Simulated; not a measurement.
Input file:

```yaml
crystal:
  periodic: [false, false, false]
  atoms:
    - {symbol: F, position_ang: [0.000000, 0.000000, 1.733100]}
    - {symbol: Mg, position_ang: [0.000000, 0.000000, -0.022700]}
    - {symbol: H, position_ang: [0.000000, 0.000000, -1.710400]}
basis:
  gaussian: {orbitals: 6-31G}
magnetization: {spin_polarized: false, initial_magnetization: 2}
correlation: {method: fic_mrcisd_q, electrons: all, active_space: {window: {electrons: 4, orbitals: 4}}}
```

```sh
$ dft run in.yaml --threads 1 --pin off --events-out ev --progress --plain --max-ram 2393MiB
```

Log:

```
244 factors; integrals over basis functions are off by at most 2.3e-4 eV
mean field evaluation 1: about -8145.4221 eV, gradient 3.3e1 eV
mean field evaluation 2: about -8145.4439 eV, gradient 3.3e1 eV
mean field evaluation 4: about -8147.5497 eV, gradient 1.8e1 eV
mean field evaluation 8: about -8148.4845 eV, gradient 5.2e-1 eV
mean field evaluation 16: about -8148.4850 eV, gradient 4.8e-7 eV
mean field evaluation 32: about -8146.0315 eV, gradient 2.4e-3 eV
mean field evaluation 64: about -8146.0517 eV, gradient 1.8e-1 eV
mean field evaluation 96: about -8144.0681 eV, gradient 6.6e0 eV
mean field evaluation 128: about -8147.0945 eV, gradient 2.9e-1 eV
mean field -8148.48502047 eV, -299.4513012608 hartree, gradient 9.2e-7 eV, S^2 2.000000; 13 other end points of the search recorded, 0 dependent functions left out
reference -8148.48502047 eV, -299.4513012608 hartree; 12, 10 occupied and 12, 14 virtual orbitals, 244 factors
state -8148.86578563 eV, -299.4652941224 hartree
contracted CI cycle   1: correlation 0.00000000 eV, 0.0000000000 hartree, residual 2.04e1 eV
...
state -8148.86578563 eV, -299.4652941224 hartree; corrected -8152.37159910 eV, -299.5941303910 hartree
state -8147.19608251 eV, -299.4039336644 hartree
...
state -8147.19608251 eV, -299.4039336644 hartree; corrected -8150.32281890 eV, -299.5188391073 hartree
state -8148.86578563 eV, -299.4652941224 hartree; corrected -8152.37159910 eV, -299.5941303910 hartree
state -8147.52462783 eV, -299.4160074821 hartree
...
contracted CI cycle   2: correlation -2.59052283 eV, -0.0951999581 hartree, residual 2.33e0 eV
contracted CI cycle   3: correlation -2.68146931 eV, -0.0985421794 hartree, residual 7.49e-1 eV
contracted CI cycle   4: correlation -2.69216204 eV, -0.0989351300 hartree, residual 2.75e-1 eV
contracted CI cycle   5: correlation -2.69371161 eV, -0.0989920759 hartree, residual 1.18e-1 eV
contracted CI cycle   6: correlation -2.69395400 eV, -0.0990009836 hartree, residual 4.58e-2 eV
contracted CI cycle   7: correlation -2.69399289 eV, -0.0990024125 hartree, residual 2.11e-2 eV
contracted CI cycle   8: correlation -2.69400326 eV, -0.0990027937 hartree, residual 1.22e-2 eV
contracted CI cycle   9: correlation -2.69400671 eV, -0.0990029204 hartree, residual 7.02e-3 eV
contracted CI cycle  10: correlation -2.69400762 eV, -0.0990029538 hartree, residual 3.72e-3 eV
contracted CI cycle  11: correlation -2.69400790 eV, -0.0990029641 hartree, residual 1.96e-3 eV
state -8147.52462783 eV, -299.4160074821 hartree; corrected -8150.31992406 eV, -299.5187327238 hartree
state -8148.86578563 eV, -299.4652941224 hartree; corrected -8152.37159910 eV, -299.5941303910 hartree
Total energy: -8152.37159910 eV, -299.5941303910 hartree
```

Natural occupations: 1.9898 1.0006 1.0000 0.0097.

Ran on 1 thread of Arm Neoverse N1, shared host: 4.7 s wall, 0.09 GiB peak host memory.
